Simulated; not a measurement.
System: C4H7, net charge 0, doublet state. SMILES: [CH]=C(C)C
Geometry from a B3LYP-D3(BJ)/def2-TZVP optimisation:
```
C
C 1 1.3088
H 2 1.0789 1 137.51
C 1 1.5074 2 122.59 3 180.00
H 4 1.0882 1 111.59 2 0.00
H 4 1.0939 5 108.67 1 121.94
H 4 1.0939 5 108.67 6 116.11
C 1 1.5147 2 121.81 3 0.00
H 8 1.0889 1 112.00 2 0.00
H 8 1.0938 9 108.53 1 -121.87
H 8 1.0938 9 108.53 10 -116.27
```
Charge 0, spin multiplicity 2.

Wanted: atomisation energy, in kcal/mol. Conventions: non-relativistic; no dispersion term unless named; open shells spin-unrestricted; atomisation electronic, to ground-state atoms; six Cartesian d functions in 6-31G* and its kin unless marked 5d; spin-orbit terms left out. First-principles rows: single points at B3LYP-D3(BJ) geometries.

| species | coefficient | E at B3LYP/6-31G*, Eh | E at B3LYP/def2-TZVPD, Eh |
|---|---|---|---|
| [CH]=C(C)C | -1 | -156.53902 | -156.60342 |
| C atom | +4 | -37.84628 | -37.85953 |
| H atom | +7 | -0.50027 | -0.50215 |

 1 Eh = 627.5095 kcal/mol.

Compute it at each level from the table.


- B3LYP/6-31G*: the sum of coefficient times E is 1.65201 Eh, or 1036.65 kcal/mol. Result: 1036.7 kcal/mol.
- B3LYP/def2-TZVPD: the sum of coefficient times E is 1.65025 Eh, or 1035.55 kcal/mol. Result: 1035.5 kcal/mol.
